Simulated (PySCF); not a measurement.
Intended: C₂H₆O, triplet, at the geometry of the source list (a higher spin typed on purpose: for a closed-shell molecule this is an excited state), CCSD/6-31G run with PySCF.

The PySCF input:
```python
from pyscf import gto, scf, cc

mol = gto.M(
    atom='''
C     1.166400    0.054900   -0.080300
O    -0.035400    0.252900   -0.778300
C    -1.170100   -0.028400   -0.001100
H     1.269100   -0.987300    0.248000
H     1.227500    0.706800    0.800500
H     1.971500    0.299500   -0.769600
H    -1.176000   -1.074500    0.331000
H    -2.035400    0.156600   -0.633700
H    -1.217600    0.619600    0.883400
''',
    basis='6-31g',
    charge=0,
    verbose=3,
)

mf = scf.UHF(mol)
mf.kernel()

mycc = cc.CCSD(mf)
mycc.kernel()
print('E(CCSD) = %.10f' % mycc.e_tot)
mf.analyze()
```

Output, abridged:

```
converged SCF energy = -153.993020061408  <S^2> = 3.8435211e-10  2S+1 = 1
E(UCCSD) = -154.3324636796048  E_corr = -0.3394436181965829
E(CCSD) = -154.3324636796
**** MO energy ****
                             alpha | beta                alpha | beta
MO #1   energy= -20.5559012927934  | -20.5559034926335  occ= 1 | 1
MO #2   energy= -11.2733008734036  | -11.2733003970956  occ= 1 | 1
MO #3   energy= -11.2732741255566  | -11.2732736496797  occ= 1 | 1
MO #4   energy= -1.38263212947216  | -1.3826366264483   occ= 1 | 1
MO #5   energy= -0.978550847410358 | -0.978550541871297 occ= 1 | 1
MO #6   energy= -0.876216709934215 | -0.876216913758344 occ= 1 | 1
MO #7   energy= -0.662036219203648 | -0.662036768889033 occ= 1 | 1
MO #8   energy= -0.651182942666153 | -0.651184576529426 occ= 1 | 1
MO #9   energy= -0.637459166064439 | -0.637461139432757 occ= 1 | 1
MO #10  energy= -0.554307275556517 | -0.554306996936663 occ= 1 | 1
MO #11  energy= -0.527600761172082 | -0.527601046432451 occ= 1 | 1
MO #12  energy= -0.468793681876263 | -0.468797109884618 occ= 1 | 1
MO #13  energy= -0.417492165079503 | -0.417494197660535 occ= 1 | 1
MO #14  energy= 0.229331511078158  | 0.229331918674121  occ= 0 | 0
MO #15  energy= 0.293251134217487  | 0.293251242701346  occ= 0 | 0
MO #16  energy= 0.296897988791303  | 0.296898278904324  occ= 0 | 0
MO #17  energy= 0.306336449008234  | 0.306335329419584  occ= 0 | 0
MO #18  energy= 0.309585840400239  | 0.30958597183489   occ= 0 | 0
MO #19  energy= 0.33681726826823   | 0.336817694826373  occ= 0 | 0
MO #20  energy= 0.341235268627218  | 0.341235821223394  occ= 0 | 0
MO #21  energy= 0.427034805251743  | 0.427033507639345  occ= 0 | 0

To work with the spin densities directly, `use mulliken_meta_spin()` only printing them here.

 ** Mulliken spin pop alpha/beta on meta-lowdin orthogonal AOs **
 ** Mulliken Spin Density (per atom)  **
spin density of  0 C =      0.00001
spin density of  1 O =     -0.00002
spin density of  2 C =      0.00001
spin density of  3 H =      0.00000
spin density of  4 H =      0.00000
spin density of  5 H =     -0.00000
spin density of  6 H =      0.00000
spin density of  7 H =     -0.00000
spin density of  8 H =      0.00000
 ** Mulliken pop alpha/beta on meta-lowdin orthogonal AOs **
 ** Mulliken atomic charges   ( Nelec_alpha | Nelec_beta ) **
charge of  0C =     -0.07298  (     3.03650      3.03649 )
charge of  1O =     -0.43546  (     4.21772      4.21774 )
charge of  2C =     -0.07297  (     3.03649      3.03648 )
charge of  3H =      0.08578  (     0.45711      0.45711 )
charge of  4H =      0.08578  (     0.45711      0.45711 )
charge of  5H =      0.11917  (     0.44041      0.44041 )
charge of  6H =      0.08575  (     0.45712      0.45712 )
charge of  7H =      0.11917  (     0.44041      0.44042 )
charge of  8H =      0.08577  (     0.45711      0.45711 )
Dipole moment(X, Y, Z, Debye):  0.08441, -0.60251,  1.85469
```

### Question
Why isn't this the intended calculation, and what should change?

### Answer
spin was left out for an open shell. The run ends without an error, but with the wrong result: -154.33246 Eh against -154.02603 Eh for the correct input (-192.3 kcal/mol). Signs: electrons (alpha, beta) 13, 13 in place of 14, 12; <S^2> 0.00 in place of 2.01. Mend: spin=2.
```diff
     charge=0,
+    spin=2,
 )
```
